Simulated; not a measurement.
H₄MgOSi (`[MgH][O][SiH3]`). The species carries charge 0 and has multiplicity 1.

Cartesian coordinates in Å:
```
Mg -1.559 -1.157 -1.025
O -0.285 -0.212 -0.186
Si 0.859 0.638 0.565
H -2.757 -2.046 -1.814
H 2.219 0.086 0.289
H 0.858 2.064 0.125
H 0.665 0.626 2.046
```

What are the harmonic wavenumbers in cm⁻¹ at PBE0-D4/def2-TZVP (finite differences of forces, unscaled)? (An estimate is asked.)

The calculation gave: 79, 79, 326, 326, 508, 735, 735, 958, 958, 999, 1098, 1669, 2178, 2178, 2192.

Is this a minimum?

Yes, all 15 modes are real.

Give the ideal-gas thermochemistry at 298.15 K and 1 bar (rigid rotor, harmonic oscillator; point group C3v, symmetry number 3).

Zero-point energy 89.8 kJ/mol; H(298) − E = 107.3 kJ/mol; entropy 302.1 J/(mol·K), of which translation 162.3, rotation 89.9, vibration 49.9; G(298) − E = 17.3 kJ/mol. Modes under 100 cm⁻¹ are hindered rotations or soft bends, so the harmonic entropy is rough.

And at 400, 500, 600, 800 and 1000 K?


| T (K) | H − E (kJ/mol) | S (J/mol/K) | G − E (kJ/mol) |
| --- | --- | --- | --- |
| 400 | 116.3 | 327.9 | -14.8 |
| 500 | 126.3 | 350.1 | -48.7 |
| 600 | 137.2 | 369.9 | -84.8 |
| 800 | 161.2 | 404.3 | -162.3 |
| 1000 | 187.2 | 433.3 | -246.1 |

Wall-clock times of runs on this molecule (7 atoms): PBE0-D4/def2-TZVP relaxation, 9.5 s; PBE0-D4/def2-TZVP vibrational analysis, 42 s. They ran on 2 threads (processor not recorded). The program was a development build.
